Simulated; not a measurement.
# Cost against result

The pair of CH$_{2}$O (SMILES C=O, atoms 1–4) and CO$_{2}$ (SMILES O=C=O, atoms 5–7), both closed shells, in one local arrangement (a lower one may exist), relaxed at PBE0-D4/def2-TZVP:

```
7
angstrom
C 0.0025 0.0254 -1.5011
O -0.9046 -0.1461 -0.7384
H -0.1511 0.0169 -2.5978
H 1.0364 0.2002 -1.1471
O -1.0408 -0.2211 2.4487
C -0.0006 -0.0330 1.9832
O 1.0581 0.1577 1.5524
```

Interaction energies are counterpoise-corrected; the time is that of the whole pair.

Basis: as named in each row; cores frozen in the correlated methods. B3LYP uses VWN-RPA correlation. Extrapolation: Hartree–Fock as exp(−7.88 √X), correlation as X^−2.97.

Times are rough, for one single point on 4 threads of a shared host (Arm Neoverse V2).

The estimate by CCSD(T) at an estimated basis limit (MP2 extrapolated from triple and quadruple zeta, plus CCSD(T) − MP2 in triple zeta) is -0.126 eV.

```
   method        basis  time (s)  interaction energy (eV)  method less estimate
       HF       STO-3G   under 1                   -0.023                 0.103
   PBE-D4       STO-3G   under 1                   -0.069                 0.057
    SPW92     def2-SVP   under 1                   -0.173                -0.047
 B3LYP-D4        6-31G   under 1                   -0.151                -0.025
   PBE-D4     def2-SVP   under 1                   -0.114                 0.013
  PBE0-D4     def2-SVP   under 1                   -0.123                 0.003
   PBE-D4  def2-TZVPPD         1                   -0.119                 0.007
revPBE-D4  def2-TZVPPD         1                   -0.105                 0.021
  BLYP-D4  def2-TZVPPD         1                   -0.115                 0.011
  wB97M-V     def2-SVP         2                   -0.131                -0.005
  CCSD(T)     def2-SVP         2                   -0.073                 0.053
  PBE0-D4  def2-TZVPPD         2                   -0.123                 0.003
 B3LYP-D4  def2-TZVPPD         2                   -0.127                -0.001
 HSE06-D4  def2-TZVPPD         2                   -0.122                 0.004
r2SCAN-D4  def2-TZVPPD         3                   -0.131                -0.005
   B2PLYP  def2-TZVPPD         3                   -0.088                 0.038
  wB97X-V  def2-TZVPPD         4                   -0.131                -0.005
  wB97M-V  def2-TZVPPD         5                   -0.131                -0.005
   B97M-V  def2-TZVPPD         5                   -0.126                 0.000
      MP2  def2-QZVPPD        11                   -0.115                 0.011
  CCSD(T)  def2-TZVPPD        88                   -0.113                 0.013
```

No T1 diagnostic of these runs exceeds 0.019.
